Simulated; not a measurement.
Cartesian coordinates in Å:
```
C 1.166 0.378 -1.098
C 0.365 -0.116 -0.159
C 0.015 -1.095 0.848
C -0.811 -0.096 0.634
O -1.948 0.484 0.961
H 0.905 1.284 -1.628
H 2.095 -0.114 -1.352
H 0.278 -1.997 1.373
H -2.064 1.274 0.422
```

The species carries charge 0 and has multiplicity 1.

Question: List the CAM-B3LYP/def2-TZVPP orbital energies in eV. (Estimate.)

Answer: The calculation gave: Occupied: -524.52, -281.48, -279.75, -279.57, -277.77, -32.47, -27.03, -21.56, -19.41, -17.78, -15.31, -14.83, -14.32, -13.37, -11.87, -11.17, -10.13, -7.02. Lowest empty: 1.19, 1.41, 3.09, 3.15, 3.63, 3.98, 4.32, 4.99.
